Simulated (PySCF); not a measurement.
Mapped SMILES: `[CH:1]#[C:2][C:3]#[C:4][C:5]#[N:6]` (H(Xn): hydrogen on atom n).

GIAO PBE0/pcSseg-1 shifts (PySCF 2.14.0 with density-fitted response routines, gas phase, non-relativistic, equivalent atoms averaged), each against references optimised in the same way as the molecule (TMS, NH3).

On the GFN2-xTB geometry: C5 112.3, C1 76.2, C2 73.6, C3 71.7, C4 54.8, N6 308.2, H(C1) 1.34 ppm.

Q: What changes on the PBE0-D3(BJ)/def2-SVP geometry?

A: 
```tsv
atoms	δ (ppm)	change
C5	112.1	-0.2
C1	74.9	-1.3
C2	71.9	-1.7
C3	69.4	-2.3
C4	53.2	-1.6
N6	310.8	+2.6
H(C1)	1.85	+0.51
```

Bonds between heavy atoms that differ most (equivalent bonds averaged): C4–C5 1.355 → 1.369 Å, C2–C3 1.350 → 1.364 Å, C5–N6 1.151 → 1.164 Å, C1–C2 1.207 → 1.217 Å, C3–C4 1.217 → 1.222 Å. Mean change of bonds to hydrogen: C–H +0.027 Å.

Run times: of two timed runs behind this (PBE0/pcSseg-1 NMR shielding; inputs of 7 atoms), the shorter needed 5.4 s of wall time and the longer 5.9 s, on one thread of Intel Xeon Platinum 8375C (where recorded). Some hosts were shared, so the times are rough.
